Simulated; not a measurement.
This script makes the interaction energy of a dimer with the counterpoise correction of H3O2P, SMILES OPO with the program through its Python package.

`run_dimer.py`:
```python
"""Binding of a H3O2P dimer at a trial geometry."""

import dft as az

params = {
    "basis": "cc-pVDZ",
    "level": "MP2",
}

FIRST = [
    ("O", (-0.5988, -0.7755, -0.391)),
    ("P", (0.3963, 0.4915, -0.49)),
    ("O", (1.0846, 0.1469, 0.8962)),
    ("H", (-1.1175, -0.7549, -1.2249)),
    ("H", (-0.4449, 1.5343, -0.0581)),
    ("H", (0.6803, -0.6422, 1.2678)),
]
SECOND = [
    ("O", (3.0795, -0.5211, -2.3205)),
    ("P", (2.979, -0.803, -0.7344)),
    ("O", (3.5583, 0.6281, -0.3733)),
    ("H", (2.7131, -1.3281, -2.744)),
    ("H", (4.1421, -1.5658, -0.5179)),
    ("H", (3.7484, 1.1108, -1.1826)),
]

def energy(atoms, ghosts=()):
    molecule = az.Crystal.molecule()
    for symbol, xyz in atoms:
        molecule = molecule.atom(symbol, xyz)
    calc = (
        molecule.calculation()
        .basis(gaussian=params["basis"])
        .correlation(params["level"])
    )
    deck = calc.input()
    if ghosts:
        deck = deck.set(az.key.basis.gaussian.ghost_atoms, [{"symbol": s, "position_ang": list(xyz)} for s, xyz in ghosts])
    return az.Session.from_dict(deck).plan().execute().report["free_energy_ev"]

# monomers in their own basis and in the basis of the dimer
both = energy(FIRST + SECOND)
alone = energy(FIRST) + energy(SECOND)
ghosted = energy(FIRST, SECOND) + energy(SECOND, FIRST)
print(f"dimer {both:.6f} eV")
print(f"interaction, uncorrected   {96.485332 * (both - alone):8.3f} kJ/mol")
print(f"interaction, counterpoise  {96.485332 * (both - ghosted):8.3f} kJ/mol")
print(f"basis-set superposition    {96.485332 * (alone - ghosted):8.3f} kJ/mol")
```

How large is the interaction at this pose, and how much of it is basis-set superposition?

Uncorrected it is 30.400 kJ/mol, with the counterpoise correction 54.608 kJ/mol; the difference, 24.208 kJ/mol, is the superposition error. In this basis both values are repulsive.

The output:

```console
$ python run_dimer.py
dimer -26814.074368 eV
interaction, uncorrected     30.400 kJ/mol
interaction, counterpoise    54.608 kJ/mol
basis-set superposition      24.208 kJ/mol
```

Total energies depend on the basis set; only differences at equal settings carry meaning. The dimer is a generated trial pose of unrelaxed monomers, not a minimum, so the figure is no binding energy, and the basis set is small. Hardware and time: 8.7 s on 1 thread of Arm Neoverse V1, on a shared host, peak memory 0.3 GiB.
